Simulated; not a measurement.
CH2O, SMILES `C=O` (lower singlet) (charge 0, multiplicity 1). This singlet lies 3.24 eV below the relaxed triplet at the level composite: frozen-core CCSD(T) with HF/cc-pVQZ and the correlation energy extrapolated as X^-3 from cc-pVTZ and cc-pVQZ, plus CCSDT(Q) minus CCSD(T) in cc-pVDZ.

Z-matrix (Å, degrees):
```
C
O 1 1.1988
H 1 1.1076 2 122.05
H 1 1.1076 3 115.90 2 180.00
```
Charge 0, multiplicity 1.

Frozen-core energies in 6-31g from the program at a geometry from B3LYP-D3(BJ)/def2-TZVP; the HF reference has <S^2> = 0.00 (restricted, and unstable towards unrestricted orbitals) and the T1 diagnostic is 0.016.

```tsv
level	energy (Ha)	difference from CCSDTQ (mHa)
HF	-113.80734	234.12
MP2	-114.02400	17.46
CCSD	-114.03449	6.97
CCSD(T)	-114.04029	1.18
CCSDT	-114.04070	0.76
CCSDT(Q)	-114.04157	-0.11
CCSDTQ	-114.04146	0.00
```
